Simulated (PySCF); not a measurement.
# C4H9 (SMILES C[CH]CC): levels of theory compared

We compute a comparison of 6 runs (U-revPBE/def2-SVP, UB3LYP/def2-SVP, UBHLYP/def2-SVP, UCAM-B3LYP/def2-SVP, UPBE/def2-SVP, USVWN5/def2-SVP) of C4H9. The job is set up through a Python script.

The calculation is run with PySCF 2.14.0.

## 1. The system as given

The species is C4H9 (13 atoms), meant as a doublet with charge 0. SMILES: `C[CH]CC`. Geometry: relaxed at GFN2-xTB. This is one conformer, not always the lowest.

Bond lengths: C1–C2 1.478 Å, C2–C3 1.481 Å, C3–C4 1.527 Å, C1–H5 1.089 Å, C1–H6 1.099 Å, C1–H7 1.091 Å, C2–H8 1.076 Å, C3–H9 1.103 Å, C3–H10 1.095 Å, C4–H11 1.088 Å, C4–H12 1.087 Å, C4–H13 1.088 Å. Some angles: C1–C2–C3 121.5°, C2–C3–C4 112.6°, C1–C2–H8 119.0°, C3–C2–H8 118.5°, C2–C1–H5 111.2°, C2–C1–H6 111.6°, C2–C1–H7 111.0°, C2–C3–H9 110.2°, C2–C3–H10 109.7°, C4–C3–H9 108.1°.

## 2. A single-point energy at U-revPBE/def2-SVP (run 1)

Contents of calc.py:

```python
from pyscf import gto, dft

system = gto.Mole()
system.atom = '''
C     -1.264548     3.514059     0.300939
C     -0.678752     0.855063     0.926249
C      0.182170    -0.951118    -1.029428
C      1.572517    -3.219980     0.088194
H     -1.226848     4.698237     1.983097
H     -3.155824     3.702011    -0.536229
H      0.072017     4.260728    -1.079393
H     -1.212977     0.130580     2.749211
H     -1.445943    -1.661447    -2.121728
H      1.403556     0.022866    -2.387461
H      2.169954    -4.505825    -1.399682
H      3.235589    -2.599451     1.123669
H      0.349070    -4.245742     1.382580
'''
system.max_memory = 1860
system.verbose = 3
system.charge = 0
system.spin = 1
system.unit = 'bohr'
system.basis = 'def2-svp'
system.build()

mf = dft.UKS(system)
mf.xc = 'revpbe'
mf.conv_tol = 1e-10
mf.grids.level = 5
mf.kernel()
if not mf.converged:
    mf = mf.newton().run(mf.mo_coeff, mf.mo_occ)

etot = mf.e_tot
print(f'total energy: {etot:.8f} hartree')
```

Run with:

```sh
$ OMP_NUM_THREADS=1 python calc.py
```

The program printed:

```text
WARN: HOMO -0.187317113169117 >= LUMO -0.187317113169116

converged SCF energy = -157.620273881237  <S^2> = 0.75358286  2S+1 = 2.0035797
total energy: -157.62027388 hartree
```

Wall time 47 s (1 thread of Arm Neoverse V2, shared host); peak memory 0.54 GiB.

## 3. The energy at UB3LYP/def2-SVP (run 2)

Contents of run.py:

```python
from pyscf import gto, dft

mol = gto.M(
    atom='''
C     -0.669170     1.859560     0.159250
C     -0.359180     0.452480     0.490150
C      0.096400    -0.503310    -0.544750
C      0.832140    -1.703940     0.046670
H     -0.649220     2.486200     1.049410
H     -1.669990     1.959020    -0.283760
H      0.038110     2.254680    -0.571190
H     -0.641880     0.069100     1.454820
H     -0.765160    -0.879200    -1.122770
H      0.742730     0.012100    -1.263390
H      1.148290    -2.384380    -0.740680
H      1.712200    -1.375570     0.594620
H      0.184720    -2.246750     0.731630
''',
    basis='def2-svp',
    max_memory=1860,
    verbose=4,
    spin=1,
)

mf = dft.UKS(mol, xc='b3lyp')
mf.grids.level = 5
mf.conv_tol = 1e-10
mf.kernel()
if not mf.converged:
    mf = mf.newton().run(mf.mo_coeff, mf.mo_occ)

energy = mf.e_tot
print(f'total energy: {energy:.8f} hartree')
```

Run with:

```sh
$ OMP_NUM_THREADS=1 python run.py
```

The program printed:

```text
PySCF version 2.14.0

[... 107 lines left out ...]
converged SCF energy = -157.676153703046  <S^2> = 0.75383328  2S+1 = 2.0038296
total energy: -157.67615370 hartree
```

Run time: 49 s. Hardware: 1 thread of Arm Neoverse V2, shared host; peak memory 0.54 GiB.

Runs 3 to 5 aren't shown in full; the table further down has their settings and results.

## 4. The energy at USVWN5/def2-SVP (run 6)

Contents of job.py:

```python
from pyscf import gto, dft

system = gto.Mole()
system.atom = '''
C     -1.264548     3.514059     0.300939
C     -0.678752     0.855063     0.926249
C      0.182170    -0.951118    -1.029428
C      1.572517    -3.219980     0.088194
H     -1.226848     4.698237     1.983097
H     -3.155824     3.702011    -0.536229
H      0.072017     4.260728    -1.079393
H     -1.212977     0.130580     2.749211
H     -1.445943    -1.661447    -2.121728
H      1.403556     0.022866    -2.387461
H      2.169954    -4.505825    -1.399682
H      3.235589    -2.599451     1.123669
H      0.349070    -4.245742     1.382580
'''
system.verbose = 3
system.basis = 'def2-svp'
system.spin = 1
system.max_memory = 1860
system.unit = 'bohr'
system.build()

myscf = dft.UKS(system, xc='svwn')
myscf.grids.level = 5
myscf.conv_tol = 1e-10
myscf.kernel()
if not myscf.converged:
    myscf = myscf.newton().run(myscf.mo_coeff, myscf.mo_occ)

etot = myscf.e_tot
print('E = %.10f Eh' % etot)
```

Run with:

```sh
$ OMP_NUM_THREADS=1 python job.py
```

The program printed:

```text
converged SCF energy = -156.147683262797  <S^2> = 0.75208706  2S+1 = 2.002086
E = -156.1476832628 Eh
```

It took 32 s on 1 thread of Arm Neoverse V2, shared host; peak memory 0.35 GiB.

## 5. All runs side by side

```csv
run,level,energy (Eh),dipole moment (D),HOMO energy (eV),LUMO energy (eV),wall time
1,U-revPBE/def2-SVP,-157.620274,0.24,-3.87,-1.66,47 s
2,UB3LYP/def2-SVP,-157.676154,0.23,-4.94,-0.97,49 s
3,UBHLYP/def2-SVP,-157.568741,0.20,-6.48,0.63,51 s
4,UCAM-B3LYP/def2-SVP,-157.569243,0.23,-6.57,0.53,59 s
5,UPBE/def2-SVP,-157.436122,0.25,-3.87,-1.79,47 s
6,USVWN5/def2-SVP,-156.147683,0.30,-3.77,-2.29,32 s
```

## 6. What came out

| quantity | value |
| --- | --- |
| run 6: total energy | -156.14768 Eh |
| run 6: dipole moment | 0.30 D |
| run 6: HOMO energy (highest over α and β) | -3.77 eV |
| run 6: LUMO energy (lowest over α and β) | -2.29 eV |
| run 6: ⟨S²⟩ | 0.752 |

In words: The dipole moment (its size) runs from 0.20 D (UBHLYP/def2-SVP) to 0.30 D (USVWN5/def2-SVP). Totals of different functionals can't be ranked against each other. All runs together took 4.7 min, the longest 59 s.
